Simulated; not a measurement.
Harmonic frequencies (cm⁻¹) at PBE0-D4/def2-TZVP from the program: 172, 172, 250, 495, 604, 604, 800, 800, 2301.

(1) Which molecule is it?
A. CH₃OH
B. `C#C`
C. `OC(F)(F)F`
D. `Cl[SiH](Cl)Cl`

Answers

(1) D.

Wall-clock times of runs on species here: PBE0-D4/def2-TZVP vibrational analysis (4 runs), 6 to 60 s each. They ran on 2 to 4 threads of Arm Neoverse V2 (where recorded). Some shared hosts; development build.
